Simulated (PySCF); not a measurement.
Isomers of C3H7NS. Theory: PySCF 2.14.0, density-fitted response routines, TDDFT CAM-B3LYP/def2-SVPD, vertical, gas phase, core orbitals frozen in the response. Geometries: PBE0-D3(BJ)/def2-SVP; one conformer of each isolated species. Triplets are in the Tamm–Dancoff approximation.

A. `C(=N\C)/CS`
B. `CNC(C)=S`
C. `C=NCCS`

Lowest singlet levels (six at most, fewer where fewer were computed) with oscillator strengths:

1. 3.50 eV (f 0.000); 5.20 eV (f 0.227); 5.76 eV (f 0.065); 6.03 eV (f 0.010); 6.43 eV (f 0.010); 6.74 eV (f 0.016); T1 3.19 eV
2. 4.95 eV (f 0.002); 5.65 eV (f 0.002); 6.09 eV (f 0.036); 6.38 eV (f 0.013); 7.19 eV (f 0.027); 7.47 eV (f 0.058); T1 4.14 eV
3. 5.12 eV (f 0.004); 5.53 eV (f 0.007); 5.95 eV (f 0.061); 6.84 eV (f 0.023); 7.23 eV (f 0.095); 7.36 eV (f 0.025); T1 4.33 eV

Question: Which spectrum belongs to which structure?

Answer: 1 = B, 2 = C, 3 = A.
- A: S1 at 5.12 eV, HOMO-1→LUMO (74%), HOMO→LUMO (12%); Löwdin shares by element: HOMO sulfur 71%, carbon 15% or more, hydrogen 6% or more; LUMO carbon 32% or more, nitrogen 27%, sulfur 24% (atoms not listed hold the other 17%); HOMO -8.42 and LUMO 0.57 eV.
- B: S1 at 3.50 eV, HOMO→LUMO (98%); S1 has the pattern of n→π* at C=S; HOMO -7.32 and LUMO 0.25 eV.
- C: S1 at 4.95 eV, HOMO-1→LUMO (91%); Löwdin shares by element: HOMO sulfur 75%, carbon 10% or more, hydrogen 6% or more; LUMO carbon 33% or more, nitrogen 30%, hydrogen 16% or more (atoms not listed hold the other 21%); HOMO -8.23 and LUMO 0.46 eV.

Cost: 3 timed runs behind this (TDDFT CAM-B3LYP/def2-SVPD; inputs of 12 atoms) needed 52 s to 1.8 min of wall time each, on one thread (processor not recorded).
